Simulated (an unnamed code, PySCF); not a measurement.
This PySCF input computes a CCSD(T)/cc-pVDZ energy:

```python
from pyscf import gto, scf, mp, cc as ccmod

mol = gto.M(
    atom='''
    C    -0.04887922    0.02816407    0.01029449
    O     0.09072173    1.27310310   -0.27738523
    O    -1.23147366   -0.37305957    0.26682771
    H    -1.91131900    0.32935391    0.20573748
    C     1.05439472   -0.94695257    0.03698835
    H     1.93332978   -0.51883307    0.52200439
    H     0.74223535   -1.85924173    0.53822897
    H     1.32196362   -1.18489202   -0.99951600
    H     1.00671254    1.54599575   -0.46569164
    ''',
    basis='cc-pvdz',
    charge=1,
    spin=0,
    verbose=4,
)

mf = scf.RHF(mol)
mf.conv_tol = 1e-10
mf.max_cycle = 100
mf.kernel()
mp2 = mp.MP2(mf, frozen=4).run()
cc = ccmod.CCSD(mf, frozen=4)
cc.max_cycle = 100
cc.kernel()
et = cc.ccsd_t()
print(f'E(CCSD(T)) = {cc.e_tot + et:.9f}')
```

**Question.** Write an input for the same energy in the unnamed code and say what it gives.

**Answer.** 
Unnamed-code input:
```yaml
crystal:
  periodic: [false, false, false]
  atoms:
    - {symbol: C, position_ang: [-0.04887922, 0.02816407, 0.01029449]}
    - {symbol: O, position_ang: [0.09072173, 1.27310310, -0.27738523]}
    - {symbol: O, position_ang: [-1.23147366, -0.37305957, 0.26682771]}
    - {symbol: H, position_ang: [-1.91131900, 0.32935391, 0.20573748]}
    - {symbol: C, position_ang: [1.05439472, -0.94695257, 0.03698835]}
    - {symbol: H, position_ang: [1.93332978, -0.51883307, 0.52200439]}
    - {symbol: H, position_ang: [0.74223535, -1.85924173, 0.53822897]}
    - {symbol: H, position_ang: [1.32196362, -1.18489202, -0.99951600]}
    - {symbol: H, position_ang: [1.00671254, 1.54599575, -0.46569164]}
basis:
  gaussian:
    orbitals: cc-pVDZ
total_charge: 1
magnetization: {spin_polarized: false}
correlation: {method: ccsd_t, electrons: outside_noble_gas}
```
It gives -228.83525 Eh, and PySCF -228.83526 Eh, a difference of 0.01 mEh.

It need not be the lowest isomer of its formula.
